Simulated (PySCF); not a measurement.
# C3H3 (cyclopropenyl radical) at 4 levels

Aim: a comparison of 4 runs (UMP2/ANO-RCC-MB, UMP2/ANO-RCC-VDZ, UMP2/ANO-RCC-VDZP, UMP2/ANO-RCC-VTZP) of C3H3 (cyclopropenyl radical). The job is set up through a Python script.

Program for the calculation: PySCF 2.14.0.

**1. Starting point**

C3H3 has 6 atoms, charge 0, and is taken as a doublet. SMILES: `[CH]1C=C1`. The shape is that of a GFN2-xTB optimisation.

Bond lengths: C1–C2 1.466 Å, C1–C3 1.467 Å, C2–C3 1.322 Å, C1–H4 1.078 Å, C2–H5 1.063 Å, C3–H6 1.063 Å. Angles: C1–C2–C3 63.2°, C2–C1–C3 53.6°, C1–C3–C2 63.2°, C1–C2–H5 148.2°, C3–C2–H5 148.5°, C2–C1–H4 128.1°, C3–C1–H4 128.1°, C1–C3–H6 148.2°, C2–C3–H6 148.5°.

**2. The energy at UMP2/ANO-RCC-MB (sfX2C) (run 1)**

geometry.xyz

```xyz
6
C3H3
C     -0.676090    -0.526070    -0.395270
C      0.579870     0.227280    -0.456390
C      0.160520    -0.133930     0.743790
H     -1.668900    -0.184210    -0.639310
H      1.299980     0.737030    -1.049980
H      0.304610    -0.120110     1.797160
```

job.py

```python
from pyscf import gto, mp

molecule = gto.M(
    atom='geometry.xyz',
    spin=1,
    verbose=3,
    charge=0,
    max_memory=1860,
    basis='ano-rcc-mb',
)

hf = molecule.UHF()
hf = hf.x2c()
hf.conv_tol = 1e-10
hf.kernel()
if not hf.converged:
    hf = hf.newton().run(hf.mo_coeff, hf.mo_occ)

pt = mp.MP2(hf, frozen=3).run()
e_final = pt.e_tot
print('Final energy', e_final)
```

The run is started by

```bash
$ OMP_NUM_THREADS=1 python job.py
```

The log of the run:

```text
converged SCF energy = -115.070057765967  <S^2> = 0.75738262  2S+1 = 2.007369
E(UMP2) = -115.221309717815  E_corr = -0.151251951847176
E(SCS-UMP2) = -115.227074905593  E_corr = -0.157017139625776
Final energy -115.22130971781455
```

Wall time 1.3 s (1 thread of Arm Neoverse V2, shared host); peak memory 0.13 GiB.

**3. The energy at UMP2/ANO-RCC-VDZ (sfX2C) (run 2)**

input.xyz

```xyz
6
C3H3
C     -0.676090    -0.526070    -0.395270
C      0.579870     0.227280    -0.456390
C      0.160520    -0.133930     0.743790
H     -1.668900    -0.184210    -0.639310
H      1.299980     0.737030    -1.049980
H      0.304610    -0.120110     1.797160
```

job.py

```python
# [CH]1C=C1
from pyscf import gto, scf, mp

mol = gto.M(
    atom='input.xyz',
    charge=0,
    max_memory=1860,
    spin=1,
    basis='ano-rcc-vdz',
    verbose=3,
)

mf = scf.UHF(mol)
mf = mf.sfx2c1e()
mf.conv_tol = 1e-10
mf.kernel()
if not mf.converged:
    mf = mf.newton().run(mf.mo_coeff, mf.mo_occ)

pt = mp.MP2(mf, frozen=3).run()
e_tot = pt.e_tot
print(f'total energy: {e_tot:.8f} hartree')
```

The run is started by

```bash
$ OMP_NUM_THREADS=1 python job.py
```

The log of the run:

```text
converged SCF energy = -115.197466330575  <S^2> = 0.75951277  2S+1 = 2.0094903
E(UMP2) = -115.445276323576  E_corr = -0.247809993001539
E(SCS-UMP2) = -115.443371407844  E_corr = -0.2459050772698
total energy: -115.44527632 hartree
```

Wall time 1.5 s (1 thread of Arm Neoverse V2, shared host); peak memory 0.13 GiB.

**4. A single-point energy at UMP2/ANO-RCC-VDZP (sfX2C) (run 3)**

input.py

```python
from pyscf import gto, mp

system = gto.M(
    atom='''
C       -0.676090      -0.526070      -0.395270
C        0.579870       0.227280      -0.456390
C        0.160520      -0.133930       0.743790
H       -1.668900      -0.184210      -0.639310
H        1.299980       0.737030      -1.049980
H        0.304610      -0.120110       1.797160
''',
    spin=1,
    verbose=3,
    max_memory=1860,
    basis='ano-rcc-vdzp',
)

hf = system.UHF()
hf = hf.sfx2c1e()
hf.conv_tol = 1e-10
hf.kernel()
if not hf.converged:
    hf = hf.newton().run(hf.mo_coeff, hf.mo_occ)

pt = mp.MP2(hf, frozen=3).run()
energy = pt.e_tot
print(f'total energy: {energy:.8f} hartree')
```

The run is started by

```bash
$ OMP_NUM_THREADS=1 python input.py
```

The log of the run:

```text
converged SCF energy = -115.274421501332  <S^2> = 0.76037737  2S+1 = 2.0103506
E(UMP2) = -115.654973549665  E_corr = -0.380552048332714
E(SCS-UMP2) = -115.647535049034  E_corr = -0.373113547701687
total energy: -115.65497355 hartree
```

Wall time 4.5 s (1 thread of Arm Neoverse V2, shared host); peak memory 0.16 GiB.

**5. A single-point energy at UMP2/ANO-RCC-VTZP (sfX2C) (run 4)**

mol.xyz

```xyz
6
C3H3
C     -0.676090    -0.526070    -0.395270
C      0.579870     0.227280    -0.456390
C      0.160520    -0.133930     0.743790
H     -1.668900    -0.184210    -0.639310
H      1.299980     0.737030    -1.049980
H      0.304610    -0.120110     1.797160
```

calc.py

```python
from pyscf import gto, scf, mp

system = gto.Mole()
system.atom = 'mol.xyz'
system.charge = 0
system.verbose = 3
system.spin = 1
system.basis = 'ano-rcc-vtzp'
system.max_memory = 1860
system.build()

mf = scf.UHF(system)
mf = mf.sfx2c1e()
mf.conv_tol = 1e-10
mf.kernel()
if not mf.converged:
    mf = mf.newton().run(mf.mo_coeff, mf.mo_occ)

pt = mp.MP2(mf, frozen=3).run()
e_tot = pt.e_tot
print('E = %.10f Eh' % e_tot)
```

The run is started by

```bash
$ OMP_NUM_THREADS=1 python calc.py
```

The log of the run:

```text
converged SCF energy = -115.284112645947  <S^2> = 0.76173696  2S+1 = 2.0117027
E(UMP2) = -115.737315126663  E_corr = -0.453202480716222
E(SCS-UMP2) = -115.732977501946  E_corr = -0.448864855999021
E = -115.7373151267 Eh
```

Run time: 27 s. Hardware: 1 thread of Arm Neoverse V2, shared host; peak memory 0.49 GiB.

**6. The series**

| run | level | energy (Eh) | dipole moment (D) of the reference | HOMO energy (eV) | LUMO energy (eV) | wall time |
| --- | --- | --- | --- | --- | --- | --- |
| 1 | UMP2/ANO-RCC-MB (sfX2C) | -115.221310 | 0.99 | -9.36 | 4.05 | 1.3 s |
| 2 | UMP2/ANO-RCC-VDZ (sfX2C) | -115.445276 | 1.30 | -8.02 | 2.85 | 1.5 s |
| 3 | UMP2/ANO-RCC-VDZP (sfX2C) | -115.654974 | 1.33 | -7.78 | 2.60 | 4.5 s |
| 4 | UMP2/ANO-RCC-VTZP (sfX2C) | -115.737315 | 1.36 | -7.85 | 1.56 | 27 s |

Convergence of the dipole moment (Hartree–Fock density) of doublet C3H3 with the basis set, against the last point:

| basis set | from the last (D) | wall time |
| --- | --- | --- |
| ANO-RCC-MB | -0.3767 | 1.3 s |
| ANO-RCC-VDZ | -0.0579 | 1.5 s |
| ANO-RCC-VDZP | -0.0362 | 4.5 s |
| ANO-RCC-VTZP | +0.0000 | 27 s |

Convergence of the HOMO energy (Hartree–Fock orbitals) (highest over α and β) of doublet C3H3 with the basis set, against the last point:

| basis set | from the last (eV) | wall time |
| --- | --- | --- |
| ANO-RCC-MB | -1.5133 | 1.3 s |
| ANO-RCC-VDZ | -0.1685 | 1.5 s |
| ANO-RCC-VDZP | +0.0698 | 4.5 s |
| ANO-RCC-VTZP | +0.0000 | 27 s |

**7. What came out**

| quantity | value |
| --- | --- |
| run 4: total energy | -115.73732 Eh |
| run 4: dipole moment (Hartree–Fock density) | 1.36 D |
| run 4: HOMO energy (Hartree–Fock orbitals) (highest over α and β) | -7.85 eV |
| run 4: LUMO energy (Hartree–Fock orbitals) (lowest over α and β) | 1.56 eV |
| run 4: correlation energy (3 core orbitals frozen) | -453.2 mEh |
| run 4: ⟨S²⟩ of the reference determinant | 0.762 |

In words: For the dipole moment (Hartree–Fock density) of doublet C3H3 to stay within 0.05 D of the last point, ANO-RCC-VDZP is the first point of the series from which all later ones do (4.5 s against 27 s). For the HOMO energy (Hartree–Fock orbitals) (highest over α and β) of doublet C3H3 to stay within 0.1 eV of the last point, ANO-RCC-VDZP is the first point of the series from which all later ones do (4.5 s against 27 s). In run 1 the basis is minimal, so the values are rough. All runs together took 35 s, the longest 27 s.
